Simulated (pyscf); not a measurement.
# Four-centre exchange: :HSi–PH₂ (SMILES [SiH]P) [singlet] + H₂O (SMILES O) -> PH₃ (SMILES P) + HO–SiH: (SMILES O[SiH]) [singlet]

Gas phase, singlet surface, charge 0. Bonds broken: P1–Si2, O6–H7. Bonds formed: P1–H7, Si2–O6. Optimised with ωB97X-D3(BJ)/def2-SVP in PySCF. Correlated levels are frozen-core, on RHF or UHF. ΔMP2 is the change of the MP2 total energy from the triple- to the quadruple-zeta basis.

Transition state (Å):

```xyz
8

P     -1.4564    -0.9137    -0.6749
Si    -0.9543     0.8858     0.7590
H     -1.2395    -2.2713    -0.3526
H     -2.6914    -0.9565    -1.3575
H     -0.0019    -0.0760     1.4548
O      0.2107     1.1555    -0.6906
H     -0.2858     0.0686    -1.2613
H      0.0171     1.9768    -1.1632
```

One imaginary mode, 1355i cm⁻¹; descent along it reached the two sides named, in the forms told below.

```tsv
bond	change	reactant side (Å)	saddle	product side
P1–Si2	breaks	2.299	2.355	2.477
O6–H7	breaks	0.975	1.324	3.7
P1–H7	forms	2.6	1.637	1.418
Si2–O6	forms	2.092	1.879	1.706
```

Electronic energies relative to the separated reactants (kcal/mol):

```tsv
level	barrier	reaction energy	reverse barrier
ωB97X-D3(BJ)/def2-TZVP	-1.1	-17.8	16.7
PBE/def2-TZVP	-4.6	-17.0	12.4
r²SCAN/def2-TZVP	-4.2	-18.2	14.0
B3LYP-D3(BJ)/def2-TZVP	-0.5	-20.3	19.8
PBE0-D3(BJ)/def2-TZVP	-3.1	-16.7	13.6
M06-2X/def2-TZVP	0.1	-21.0	21.1
ωB97M-D3(BJ)/def2-TZVP	0.6	-22.1	22.7
HF/def2-TZVP	16.6	-24.8	41.4
MP2/def2-QZVPP	0.2	-18.8	19.0
CCSD/def2-TZVPP	6.6	-20.5	27.1
CCSD(T)/def2-TZVPP	3.9	-19.6	23.4
CCSD(T)/def2-TZVPP + ΔMP2(QZVPP)	3.6	-18.8	22.4
```

With CCSD(T)/def2-TZVPP + ΔMP2(QZVPP) energies and thermal terms (ideal gas, 1 atm, RRHO with modes under 100 cm⁻¹ raised to 100, one conformer, R ln 2 for chiral ones without a mode under 150 cm⁻¹), in kcal/mol:

| T (K) | ΔH‡ | ΔG‡ | ΔH | ΔG |
|---|---|---|---|---|
| 298 | 2.2 | 13.6 | -20.0 | -19.3 |
| 600 | 2.1 | 25.2 | -20.5 | -18.3 |
| 900 | 2.8 | 36.7 | -20.6 | -17.2 |
| 1200 | 3.6 | 47.8 | -20.5 | -16.1 |

On the reactant side the descent ends in an adduct with a O–Si contact, 16.8 kcal/mol under the separated species and 15.7 kcal/mol under the saddle at ωB97X-D3(BJ)/def2-TZVP. On the product side the descent ends in an adduct with a P–Si contact, 13.9 kcal/mol under the separated species and 30.5 kcal/mol under the saddle at ωB97X-D3(BJ)/def2-TZVP. At ωB97X-D3(BJ)/def2-TZVP, PBE, r²SCAN, B3LYP-D3(BJ), PBE0-D3(BJ) the saddle lies under the separated reactants, which points to a path from their complex (located at ωB97X-D3(BJ) alone). What is counted as formed (O–Si) is already present as a longer contact in the reactant adduct; forming that adduct is a step of its own. What is counted as broken (P–Si) persists as a longer contact in the product adduct; parting that adduct is a step of its own. :HSi–PH₂ [singlet] lies 11.4 kcal/mol over its isomer H₂Si=PH (electronic energy, ωB97M-D3(BJ)/def2-TZVP). One saddle was located; it need not be the lowest between these sides. The CCSD(T) − MP2 part came from the unnamed code, without density fitting, on the same reference.
